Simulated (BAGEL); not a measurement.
# PBE0/cc-pVDZ (density fitting with cc-pvqz-jkfit) run of C4H10O (2-butanol)

What is the energy change on altering one bond length of C4H10O (2-butanol) at PBE0/cc-pVDZ (density fitting with cc-pvqz-jkfit)? 

Program for the calculation: BAGEL 1.2.2.

## Step 1: The structure to begin with

C4H10O: 15 atoms, total charge 0, spin state singlet. As SMILES, `CCC(C)O`. The coordinates come from a PBE0-D4/def2-TZVP relaxation. This is one conformer, not always the lowest.

Bond lengths: C1–C2 1.519 Å, C2–C3 1.522 Å, C3–C4 1.511 Å, C3–O5 1.419 Å, C1–H6 1.092 Å, C1–H7 1.094 Å, C1–H8 1.094 Å, C2–H9 1.096 Å, C2–H10 1.095 Å, C3–H11 1.103 Å, C4–H12 1.093 Å, C4–H13 1.092 Å, C4–H14 1.091 Å, O5–H15 0.960 Å. Some angles: C1–C2–C3 113.7°, C2–C3–C4 112.1°, C2–C3–O5 111.8°, C4–C3–O5 106.6°, C1–C2–H9 110.1°, C1–C2–H10 109.5°, C3–C2–H9 108.3°, C3–C2–H10 108.1°, C2–C1–H6 111.3°, C2–C1–H7 111.3°.

## Step 2: A single-point energy at PBE0/cc-pVDZ (density fitting with cc-pvqz-jkfit)

Input file input.json:

```json
{ "bagel" : [

{
  "title" : "molecule",
  "basis" : "cc-pvdz.json",
  "df_basis" : "cc-pvqz-jkfit",
  "angstrom" : true,
  "geometry" : [
    { "atom" : "C", "xyz" : [   -0.341680,    1.889820,    0.148840 ] },
    { "atom" : "C", "xyz" : [    0.246250,    0.555410,    0.574300 ] },
    { "atom" : "C", "xyz" : [    0.032720,   -0.557700,   -0.441620 ] },
    { "atom" : "C", "xyz" : [    0.638430,   -1.865130,    0.011870 ] },
    { "atom" : "O", "xyz" : [   -1.345840,   -0.807320,   -0.668040 ] },
    { "atom" : "H", "xyz" : [   -0.112200,    2.673510,    0.873520 ] },
    { "atom" : "H", "xyz" : [    0.056600,    2.209210,   -0.819210 ] },
    { "atom" : "H", "xyz" : [   -1.431990,    1.846250,    0.069360 ] },
    { "atom" : "H", "xyz" : [   -0.189870,    0.239360,    1.528330 ] },
    { "atom" : "H", "xyz" : [    1.323680,    0.665300,    0.738080 ] },
    { "atom" : "H", "xyz" : [    0.507880,   -0.255170,   -1.389540 ] },
    { "atom" : "H", "xyz" : [    0.176750,   -2.188110,    0.948290 ] },
    { "atom" : "H", "xyz" : [    1.713180,   -1.758160,    0.172670 ] },
    { "atom" : "H", "xyz" : [    0.473090,   -2.642210,   -0.735990 ] },
    { "atom" : "H", "xyz" : [   -1.747030,   -0.005060,   -1.010840 ] }
  ]
},
{ "title" : "ks", "xc_func" : "pbe0" },
{ "title" : "print", "file" : "orbitals.molden", "orbitals" : true }

]}
```

The basis set cc-pVDZ is read from a file made from the Basis Set Exchange's data (not shown).

On the command line:

```bash
$ BAGEL_NUM_THREADS=1 BAGEL input.json > input.out
```

Log:

```text
* using 1 threads per process

  ===============================================================
  ===============================================================

  *** Geometry ***

  { "atom" : "C", "xyz" : [     -0.645682,      3.571242,      0.281267 ] },
  { "atom" : "C", "xyz" : [      0.465345,      1.049573,      1.085270 ] },
  { "atom" : "C", "xyz" : [      0.061832,     -1.053900,     -0.834541 ] },
  { "atom" : "C", "xyz" : [      1.206458,     -3.524585,      0.022431 ] },
  { "atom" : "O", "xyz" : [     -2.543269,     -1.525614,     -1.262413 ] },
  { "atom" : "H", "xyz" : [     -0.212027,      5.052202,      1.650714 ] },
  { "atom" : "H", "xyz" : [      0.106958,      4.174802,     -1.548083 ] },
  { "atom" : "H", "xyz" : [     -2.706069,      3.488907,      0.131071 ] },
  { "atom" : "H", "xyz" : [     -0.358802,      0.452325,      2.888125 ] },
  { "atom" : "H", "xyz" : [      2.501393,      1.257235,      1.394769 ] },
  { "atom" : "H", "xyz" : [      0.959754,     -0.482201,     -2.625850 ] },
  { "atom" : "H", "xyz" : [      0.334009,     -4.134929,      1.792008 ] },
  { "atom" : "H", "xyz" : [      3.237441,     -3.322441,      0.326299 ] },
  { "atom" : "H", "xyz" : [      0.894011,     -4.993053,     -1.390820 ] },
  { "atom" : "H", "xyz" : [     -3.301408,     -0.009562,     -1.910211 ] },

  Number of auxiliary basis functions:     1040

  Since a DF basis is specified, we compute 2- and 3-index integrals:
    o Being stored without compression. Storage requirement is 0.120 GB

  Number of basis functions:      120
  Number of electrons      :       42

    * METHOD: MOLECULE                             1.66

  *** Kohn-Sham DFT ***

    * Removing 31629 points whose weight is below 1.00e-10
    * Grid points: 191961

  === Nuclear Repulsion ===
   194.4233093076

       - DIIS with orbital gradients will be used.

  === KS iteration (pbe0 / cc-pvdz.json) ===
      0       -187.69692848          0.10388165           1.07
      1       -149.17913909          0.15903499           1.06
      2       -169.06419118          0.14813759           1.06
      3       -211.38229659          0.11816314           1.06
      4       -229.53493717          0.05660571           1.08
      5       -228.30189015          0.06734246           1.07
      6       -233.20354497          0.01438741           1.03
      7       -233.26784545          0.01095408           1.07
      8       -233.39891152          0.00195090           1.08
      9       -233.40188757          0.00078826           1.08
     10       -233.40249040          0.00026612           1.08
     11       -233.40255514          0.00005269           1.04
     12       -233.40255781          0.00000803           1.06
     13       -233.40255785          0.00000465           1.09
     14       -233.40255786          0.00000192           1.09
     15       -233.40255787          0.00000039           1.06
     16       -233.40255787          0.00000011           1.08
     17       -233.40255787          0.00000003           1.07
     18       -233.40255787          0.00000001           1.07
    * SCF iteration converged.

    * Permanent dipole moment:
           (   -0.247099,    -0.532082,     0.064409) a.u.

    * METHOD: KS                                  22.33

    * METHOD: PRINT                                0.04

  ===============================================================
```

Run time: 24 s. Hardware: 1 thread of Arm Neoverse V1, shared host; peak memory 1 GiB.

## Step 3: The distorted shape

Input file input.json:

```json
{ "bagel" : [

{
  "title" : "molecule",
  "basis" : "cc-pvdz.json",
  "df_basis" : "cc-pvqz-jkfit",
  "angstrom" : "true",
  "geometry" : [
    { "atom" : "C", "xyz" : [      -0.911852,       1.526797,       1.286304 ] },
    { "atom" : "C", "xyz" : [      -0.323922,       0.192387,       1.711764 ] },
    { "atom" : "C", "xyz" : [      -0.537452,      -0.920723,       0.695844 ] },
    { "atom" : "C", "xyz" : [       0.068258,      -2.228153,       1.149334 ] },
    { "atom" : "O", "xyz" : [      -1.916012,      -1.170343,       0.469424 ] },
    { "atom" : "H", "xyz" : [      -0.682372,       2.310487,       2.010984 ] },
    { "atom" : "H", "xyz" : [      -0.513572,       1.846187,       0.318254 ] },
    { "atom" : "H", "xyz" : [      -2.002162,       1.483227,       1.206824 ] },
    { "atom" : "H", "xyz" : [      -0.760042,      -0.123663,       2.665794 ] },
    { "atom" : "H", "xyz" : [       0.753508,       0.302277,       1.875544 ] },
    { "atom" : "H", "xyz" : [       0.507880,      -0.255170,      -1.389540 ] },
    { "atom" : "H", "xyz" : [      -0.393422,      -2.551133,       2.085754 ] },
    { "atom" : "H", "xyz" : [       1.143008,      -2.121183,       1.310134 ] },
    { "atom" : "H", "xyz" : [      -0.097082,      -3.005233,       0.401474 ] },
    { "atom" : "H", "xyz" : [      -2.317202,      -0.368083,       0.126624 ] }
  ]
},

{ "title" : "ks", "xc_func" : "pbe0", "charge" : 0 },

{ "title" : "print", "file" : "orbitals.molden", "orbitals" : "true" }

]}
```

The basis set cc-pVDZ is read from a file made from the Basis Set Exchange's data (not shown).

On the command line:

```bash
$ BAGEL_NUM_THREADS=1 BAGEL input.json > input.out
```

Log:

```text
* using 1 threads per process

  ===============================================================
  ===============================================================

  *** Geometry ***

  { "atom" : "C", "xyz" : [     -1.723151,      2.885228,      2.430762 ] },
  { "atom" : "C", "xyz" : [     -0.612124,      0.363559,      3.234765 ] },
  { "atom" : "C", "xyz" : [     -1.015637,     -1.739914,      1.314955 ] },
  { "atom" : "C", "xyz" : [      0.128989,     -4.210599,      2.171926 ] },
  { "atom" : "O", "xyz" : [     -3.620738,     -2.211628,      0.887083 ] },
  { "atom" : "H", "xyz" : [     -1.289496,      4.366188,      3.800209 ] },
  { "atom" : "H", "xyz" : [     -0.970510,      3.488788,      0.601413 ] },
  { "atom" : "H", "xyz" : [     -3.783538,      2.802893,      2.280567 ] },
  { "atom" : "H", "xyz" : [     -1.436271,     -0.233689,      5.037621 ] },
  { "atom" : "H", "xyz" : [      1.423924,      0.571221,      3.544264 ] },
  { "atom" : "H", "xyz" : [      0.959754,     -0.482201,     -2.625850 ] },
  { "atom" : "H", "xyz" : [     -0.743460,     -4.820943,      3.941504 ] },
  { "atom" : "H", "xyz" : [      2.159972,     -4.008455,      2.475794 ] },
  { "atom" : "H", "xyz" : [     -0.183458,     -5.679067,      0.758676 ] },
  { "atom" : "H", "xyz" : [     -4.378877,     -0.695576,      0.239285 ] },

  Number of auxiliary basis functions:     1040

  Since a DF basis is specified, we compute 2- and 3-index integrals:
    o Being stored without compression. Storage requirement is 0.120 GB

  Number of basis functions:      120
  Number of electrons      :       42

    * METHOD: MOLECULE                             1.68

  *** Kohn-Sham DFT ***

    * Removing 30325 points whose weight is below 1.00e-10
    * Grid points: 193265

  === Nuclear Repulsion ===
   190.4703203973

       - DIIS with orbital gradients will be used.

  === KS iteration (pbe0 / cc-pvdz.json) ===
      0       -187.49770371          0.09745893           1.10
      1       -147.34996771          0.15352177           1.04
      2       -169.33884947          0.14504474           1.10
      3       -210.56315567          0.12178503           1.07
      4       -228.67159537          0.05877551           1.02
      5       -224.15653173          0.08522912           0.99
      6       -232.96958252          0.01712109           1.02
      7       -232.77257092          0.02102802           1.05
      8       -233.06185352          0.01121675           1.08
      9       -233.19172573          0.00591184           1.08
     10       -233.23983763          0.00289919           1.05
     11       -233.24947493          0.00028463           1.07
     12       -233.24955303          0.00014787           1.05
     13       -233.24957340          0.00004928           1.01
     14       -233.24957531          0.00002165           1.04
     15       -233.24957588          0.00000884           0.98
     16       -233.24957596          0.00000281           0.99
     17       -233.24957597          0.00000080           1.03
     18       -233.24957597          0.00000043           1.02
     19       -233.24957597          0.00000011           1.04
     20       -233.24957597          0.00000009           1.04
     21       -233.24957597          0.00000001           1.01
     22       -233.24957597          0.00000000           1.04
    * SCF iteration converged.

    * Permanent dipole moment:
           (    0.350802,    -0.218673,    -0.982015) a.u.

    * METHOD: KS                                  25.90

    * METHOD: PRINT                                0.03

  ===============================================================
```

It took 28 s on 1 thread of Arm Neoverse V1, shared host; peak memory 1 GiB.

## Step 4: Summary of results

Level: PBE0/cc-pVDZ (density fitting with cc-pvqz-jkfit).

```
                                                          quantity          value
                                         first shape: total energy  -233.40256 Eh
                                        first shape: dipole moment         1.50 D
                                          first shape: HOMO energy       -7.40 eV
                                          first shape: LUMO energy        1.67 eV
                                        first shape: HOMO–LUMO gap        9.07 eV
                                     distorted shape: total energy  -233.24958 Eh
                                    distorted shape: dipole moment         2.71 D
                                      distorted shape: HOMO energy       -6.03 eV
                                      distorted shape: LUMO energy       -2.20 eV
                                    distorted shape: HOMO–LUMO gap        3.84 eV
energy change with the C3–H11 bond stretched from 1.103 to 2.426 Å       4.163 eV
```

**Reading.** One bond (distorted shape) is far stretched, which a spin-restricted single reference describes badly; a broken-symmetry solution may lie lower. With the C3–H11 bond stretched from 1.103 to 2.426 Å the energy rises by 4.16 eV (402 kJ/mol). The first shape isn't relaxed at this level, so the change isn't measured from a minimum. A restricted reference can't describe the breaking bond well at this length.
